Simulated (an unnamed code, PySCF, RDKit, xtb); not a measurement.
# OCS+: a search for the lowest isomer, part 2 of 2

Given the formula OCS+ (charge +1, odd number of electrons) and nothing else, which arrangement of the atoms is the most stable in the gas at 200 K, and what are its properties?

xtb, the unnamed code and PySCF; isolated molecules.

### Step 13. Frequencies after a tight-binding relaxation (GFN2-xTB)

Contents of start.xyz:

```xyz
3
c871b
C      0.000000     0.000000    -0.167612
O      0.000000     0.000000    -1.297942
S      0.000000     0.000000     1.465554
```

Command:

```
$ xtb start.xyz --gfn 2 --ohess tight --chrg 1 --uhf 1
```

Output, cut to the lines that bear on the results:

```text
* xtb version 6.7.1
[...]
          :  # basis functions                  18          :
[...]
          :  # electrons                        15          :
[...]
          :  Hamiltonian                  GFN2-xTB          :
[...]
          :  net charge                          1          :
          :  unpaired electrons                  1          :
[...]
   *** convergence criteria satisfied after 10 iterations ***
[...]
   *** GEOMETRY OPTIMIZATION CONVERGED AFTER 5 ITERATIONS ***
[...]
   *** convergence criteria satisfied after 3 iterations ***
[...]
         ::                     SUMMARY                     ::
         :::::::::::::::::::::::::::::::::::::::::::::::::::::
         :: total energy              -8.875914280938 Eh    ::
         :: gradient norm              0.000006715631 Eh/a0 ::
         :: HOMO-LUMO gap              4.505927914249 eV    ::
         ::.................................................::
         :: SCC energy                -8.975267036338 Eh    ::
         :: -> isotropic ES            0.148524853722 Eh    ::
         :: -> anisotropic ES         -0.005290233572 Eh    ::
         :: -> anisotropic XC          0.001429897069 Eh    ::
         :: -> dispersion             -0.001015394244 Eh    ::
         :: repulsion energy           0.099352755400 Eh    ::
         :: add. restraining           0.000000000000 Eh    ::
         :: total charge               1.000000000000 e     ::
         :::::::::::::::::::::::::::::::::::::::::::::::::::::
[...]
         8        1.5000           -0.7046536             -19.1746 (HOMO)
         9                         -0.5390638             -14.6687 (LUMO)
[...]
     #   Z          covCN         q      C6AA      α(0)
     1   6          1.832     0.258    25.207     8.111
     2   8          0.860     0.093    13.919     5.002
     3  16          0.981     0.648   115.765    18.198
[...]
molecular dipole:
                 x           y           z       tot (Debye)
 q only:        0.000       0.000       1.465
   full:        0.000       0.000       1.513       3.847
molecular quadrupole (traceless):
[...]
          | TOTAL ENERGY               -8.875914280938 Eh   |
          | TOTAL ENTHALPY             -8.863313753809 Eh   |
          | TOTAL FREE ENERGY          -8.889960464523 Eh   |
          | GRADIENT NORM               0.000006747166 Eh/α |
[...]
```

### Step 14. Electronic excitations (TD-B3LYP/def2-SVPD)

Contents of calc.py:

```python
# [O]C#[S+]
from pyscf import gto, dft, tdscf

molecule = gto.M(
    atom=[
    ('C', (0.000000, 0.000000, -0.167612)),
    ('O', (0.000000, 0.000000, -1.297942)),
    ('S', (0.000000, 0.000000, 1.465554)),
],
    max_memory=1860,
    spin=1,
    basis='def2-svpd',
    verbose=3,
    charge=1,
)

mf = dft.UKS(molecule)
mf.xc = 'b3lyp'
mf = mf.density_fit(auxbasis='def2-universal-jkfit')
mf.max_cycle = 100
mf.grids.level = 2
mf.kernel()
if not mf.converged:
    mf = mf.newton().run(mf.mo_coeff, mf.mo_occ)

etot = mf.e_tot
print('E(%s) = %.9f' % ('B3LYP', etot))

td = mf.TDA()
td.nstates = 5
td.kernel()
td.analyze()
roots = td.e * 27.211386
osc = td.oscillator_strength()
print('state   eV      nm      f')
for i, (w, f) in enumerate(zip(roots, osc), 1):
    print('%3d %9.4f %8.1f %9.5f' % (i, w, 1239.842 / w, f))
```

Command:

```
$ OMP_NUM_THREADS=1 python calc.py
```

Output:

```text
WARN: HOMO -0.311132854138529 >= LUMO -0.311132854138528

converged SCF energy = -510.941274356473  <S^2> = 0.75778344  2S+1 = 2.0077684
E(B3LYP) = -510.941274356
Excitation energies (eV)
[0.11984642 5.08191252 5.17214776 5.21723369 5.26453793]

** Excitation energies and oscillator strengths **
state   eV      nm      f
  1    0.1198  10345.3   0.00000
  2    5.0819    244.0   0.01009
  3    5.1721    239.7   0.00000
  4    5.2172    237.6   0.00420
  5    5.2645    235.5   0.00040
```

The roots found:

```tsv
excited state	energy (eV)	strength
1	0.120	0.0000
2	5.082	0.0101
3	5.172	0.0000
4	5.217	0.0042
5	5.265	0.0004
```

### Step 15. One electron fewer at the same geometry (PBE0/def2-TZVPD)

Contents of input.yaml:

```yaml
basis:
  gaussian:
    orbitals: def2-TZVPD
crystal:
  periodic: [false, false, false]
  atoms:
    - {symbol: C, position_ang: [0.000000, 0.000000, -0.167612]}
    - {symbol: O, position_ang: [0.000000, 0.000000, -1.297942]}
    - {symbol: S, position_ang: [0.000000, 0.000000, 1.465554]}
total_charge: 2
hamiltonian:
  xc: {name: PBE0}
```

Command:

```
$ dft run input.yaml --threads 1 --pin off --max-ram 2610MiB --events-out events.jsonl --progress --plain --runs-dir runs
```

Output:

```text
Warning: RAYON_NUM_THREADS=1 ignored (pool sized by the plan → 1); use --threads N
[... 2 set-up lines as earlier in the session ...]
  parameter a = 0.25
  parameter kappa = 0.804
  parameter beta = 0.06672455060314922
  exchange = (1 - a)*pbe_x(kappa = kappa, mu = beta*pi^2/3) + a*exact_x
  correlation = pbe_c(beta = beta)
673 factors; their error is unknown
mean field evaluation 1: about -13846.0031 eV, gradient 1.3e2 eV
mean field evaluation 2: about -13511.7374 eV, gradient 2.8e2 eV
mean field evaluation 4: about -13879.6131 eV, gradient 3.7e1 eV
mean field evaluation 8: about -13882.2228 eV, gradient 1.7e-1 eV
mean field evaluation 16: about -13882.2621 eV, gradient 6.0e-5 eV
mean field -13882.26207823 eV, -510.1637216398 hartree, gradient 6.0e-5 eV, S^2 0.000000; 0 other end points of the search recorded, 0 dependent functions left out
reference -13882.26209516 eV, -510.1637222618 hartree; 14, 14 occupied and 109, 109 virtual orbitals, 673 factors
Total energy: -13882.26209516 eV, -510.1637222618 hartree
```

It took 2 s on 1 thread of Arm Neoverse V2, shared host.

Difference from the parent: 20.78 eV. Only this spin of the product was run; a higher spin can lie lower.

### Step 16. One electron more at the same geometry (PBE0/def2-TZVPD)

Edit input.yaml of step 15 so:

```diff
@@ -9,4 +9,5 @@
     - {symbol: S, position_ang: [0.000000, 0.000000, 1.465554]}
-total_charge: 2
 hamiltonian:
-  xc: {name: PBE0}
+  xc: pbe0
+scf:
+  lower_state_search: off
```

Command:

```
$ dft run input.yaml --threads 1 --pin off --max-ram 2610MiB --events-out events.jsonl --progress --plain --runs-dir runs
```

Output, cut to the lines that bear on the results:

```text
Warning: RAYON_NUM_THREADS=1 ignored (pool sized by the plan → 1); use --threads N
[... 2 set-up lines as earlier in the session ...]
[...]
673 factors; their error is unknown
[...]
mean field -13914.08120599 eV, -511.3330530171 hartree, gradient 3.3e-6 eV, S^2 0.000000; 0 other end points of the search recorded, 0 dependent functions left out
reference -13914.08124361 eV, -511.3330543996 hartree; 15, 15 occupied and 108, 108 virtual orbitals, 673 factors
Total energy: -13914.08124361 eV, -511.3330543996 hartree
Checks for a lower state left out: stability, starts, cluster_reference, orbital_swaps, neighbouring_geometries, increment
```

It took 1.2 s on 1 thread of Arm Neoverse V2, shared host.

Parent less the species with the added electron: 11.04 eV.

### Step 17. The quartet at the same geometry (PBE0/def2-TZVPD)

Contents of input.yaml:

```yaml
crystal:
  periodic: [false, false, false]
  atoms:
    - {symbol: C, position_ang: [0.000000, 0.000000, -0.167612]}
    - {symbol: O, position_ang: [0.000000, 0.000000, -1.297942]}
    - {symbol: S, position_ang: [0.000000, 0.000000, 1.465554]}
basis:
  gaussian:
    orbitals: def2-TZVPD
total_charge: 1
magnetization:
  spin_polarized: true
  initial_magnetization: 3
hamiltonian:
  xc: {name: PBE0}
```

Command:

```
$ dft run input.yaml --threads 1 --pin off --max-ram 2610MiB --events-out events.jsonl --progress --plain --runs-dir runs
```

Output, cut to the lines that bear on the results:

```text
Warning: RAYON_NUM_THREADS=1 ignored (pool sized by the plan → 1); use --threads N
[... 7 set-up lines as earlier in the session ...]
673 factors; their error is unknown
mean field evaluation 1: about -13881.4862 eV, gradient 6.1e1 eV
mean field evaluation 2: about -13710.6310 eV, gradient 1.7e2 eV
mean field evaluation 4: about -13896.4263 eV, gradient 2.0e1 eV
mean field evaluation 8: about -13897.9121 eV, gradient 1.3e-1 eV
mean field evaluation 16: about -13897.9544 eV, gradient 1.9e-3 eV
mean field -13897.95437163 eV, -510.7404027857 hartree, gradient 2.7e-5 eV, S^2 3.769697; 0 other end points of the search recorded, 0 dependent functions left out
reference -13897.95440074 eV, -510.7404038553 hartree; 16, 13 occupied and 107, 110 virtual orbitals, 673 factors
Total energy: -13897.95440074 eV, -510.7404038553 hartree
```

Wall time 4.2 s (1 thread of Arm Neoverse V2, shared host).

It lies 5.09 eV above the doublet.

### Step 18. Stability of the SCF solution (PBE0/def2-SVP)

Edit start.xyz of step 13 so:

```diff
@@ -1,3 +1,3 @@
 3
-c871b
+
 C      0.000000     0.000000    -0.167612
```

Contents of job.py:

```python
from pyscf import gto, dft

mol = gto.M(
    atom='start.xyz',
    spin=1,
    max_memory=1860,
    charge=1,
    verbose=3,
    basis='def2-svp',
)

mf = dft.UKS(mol)
mf.xc = 'pbe0'
mf = mf.density_fit(auxbasis='def2-universal-jkfit')
mf.max_cycle = 100
mf.grids.level = 3
mf.kernel()
if not mf.converged:
    mf = mf.newton().run(mf.mo_coeff, mf.mo_occ)

energy = mf.e_tot
print('Final energy', energy)
mo_i, mo_e, stable_i, stable_e = mf.stability(internal=True, external=True, return_status=True)
print('stable: internal', stable_i, 'external', stable_e)
```

Command:

```
$ OMP_NUM_THREADS=1 python job.py
```

Output:

```text
WARN: HOMO -0.315689861322684 >= LUMO -0.315689861322686

converged SCF energy = -510.653169440575  <S^2> = 0.75961426  2S+1 = 2.0095913
Final energy -510.6531694405754
<class 'pyscf.df.df_jk.DFUKS'> wavefunction is stable in the internal stability analysis
<class 'pyscf.df.df_jk.DFUKS'> wavefunction is stable in the real -> complex stability analysis
<class 'pyscf.df.df_jk.DFUKS'> wavefunction has an UHF/UKS -> GHF/GKS instability
stable: internal True external False
```

The stability test raises a flag; for an open shell a flag towards a general spinor solution can be the free rotation of the spin.

### Step 19. Results

What follows sums up all 2 parts.

```
                                                       quantity                                                                  value
                                         lowest structure found                                              [O][C][S] ‡, doublet, C∞v
                                                  next finalist                      [C]1[O][S]1 ‡, doublet, 69.5 kcal/mol higher in G
                      share at equilibrium, among the finalists                                                                100.0 %
                                                         funnel  8 starts, 2 minima at GFN2-xTB, 2 screening runs, 2 relaxed, 2 ranked
harmonic wavenumbers, lowest and highest (PBE0-D3(BJ)/def2-SVP)                                                      404 and 2204 cm⁻¹
                            rotational constants, same geometry                                                            0.1951 cm⁻¹
           HOMO energy (highest over α and β) (PBE0/def2-TZVPD)                                                              -16.35 eV
            LUMO energy (lowest over α and β) (PBE0/def2-TZVPD)                                                              -13.56 eV
                         lowest excitation (TD-B3LYP/def2-SVPD)                                                    0.12 eV (f = 0.000)
                   strongest of the states computed, same level                                                    5.08 eV (f = 0.010)
   vertical ionisation energy (to the singlet ion of charge +2)                                                               20.78 eV
                 vertical recombination energy (electron added)                                                               11.04 eV
                                  vertical quartet less doublet                                                               +5.09 eV
```

In words: The lowest structure found is `[O][C][S]` ‡. The margin of 69.5 kcal/mol over the next finalist is beyond the usual error of the last level; it says nothing of structures that weren't ranked. GFN2-xTB, HF/STO-3G, r2SCAN-D4/def2-SVP, PBE0-D3(BJ)/def2-SVP, HF/def2-TZVPP and MP2/def2-TZVPP already put its bonding pattern lowest among the structures in one piece. The lowest root, under 0.4 eV, can be the other component of a degenerate ground state rather than an excitation. The stability test raises a flag; for an open shell a flag towards a general spinor solution can be the free rotation of the spin. Lowest found is not proven lowest: the search is finite, and each finalist counts with one conformer.

‡ marks the bonded skeleton alone, with all bonds drawn single: no Lewis structure was assigned that passes a check against the bond lengths.
